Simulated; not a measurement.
`C=C(F)NC` + HCl → `C=C(F)Cl` + CH₃NH₂ at 700 K and 1 bar (substitution at a C–N bond).

Calculated with an electronic-structure code (gas phase, PBE0-D4/def2-TZVP geometries, no zero-point term in ΔE). CBS: MP2 limit from def2 TZ/QZ plus the TZ coupled-cluster correction, frozen cores. This one scheme is used for every species. Each species was taken in one conformer, which may not be the lowest.

```json
{"species": "`C=C(F)NC`", "CCSD(T)/CBS energy (Eh)": "-272.22690", "H − E (kJ/mol)": "305.8", "S (J/(mol·K))": "420.2"}
{"species": "HCl", "CCSD(T)/CBS energy (Eh)": "-460.38127", "H − E (kJ/mol)": "38.4", "S (J/(mol·K))": "211.8"}
{"species": "`C=C(F)Cl`", "CCSD(T)/CBS energy (Eh)": "-636.83922", "H − E (kJ/mol)": "138.6", "S (J/(mol·K))": "349.9"}
{"species": "CH₃NH₂", "CCSD(T)/CBS energy (Eh)": "-95.75281", "H − E (kJ/mol)": "207.6", "S (J/(mol·K))": "296.6"}
```

H − E and S are ideal-gas, rigid-rotor, harmonic terms from PBE0-D4/def2-TZVP, for one conformer and one mirror image of each species. 1 Eh = 2625.50 kJ/mol, R = 8.31446 J/(mol·K).

Q: By hand: ΔE, ΔH, ΔS and ΔG.

A: ΔE = (-636.83922) + (-95.75281) − (-272.22690) − (-460.38127) = 0.01614 Eh = 42.4 kJ/mol. Δ(H − E) = 138.6 + 207.6 − 305.8 − 38.4 = 2.0, so ΔH = 44.4 kJ/mol. ΔS = 349.9 + 296.6 − 420.2 − 211.8 = 14.5 J/(mol·K). ΔG = 44.4 − 700 × (14.5)/1000 = 34.2 kJ/mol.

Q: By hand: the equilibrium constant, and the temperature at which ΔG would vanish if ΔH and ΔS stayed fixed.

A: log₁₀ K = −ΔG/(RT ln 10) = -2.6. ΔG = 0 at ΔH/ΔS = 3062 K, far beyond where these terms or the molecules hold.

The number of gas molecules stays the same, so ΔS is small and ΔH decides. A doubt of 5 kJ/mol in ΔE shifts log₁₀ K by 0.4 here. Other conformers and mirror images would add mixing entropy, several J/(mol·K) or more a flexible species. These are equilibria of isolated gas molecules and say nothing of rates. Largest T1 diagnostic: 0.011 (customary marks: 0.02 for closed shells, 0.045 for open ones).

Wall-clock times of runs on species here (2 to 11 atoms): PBE0-D4/def2-TZVP relaxation (4 runs), 0.65 to 26 s each; PBE0-D4/def2-TZVP vibrational analysis (4 runs), 1.5 s to 1.9 min each. They ran on 2 to 4 threads (processor not recorded). The program was a development build.
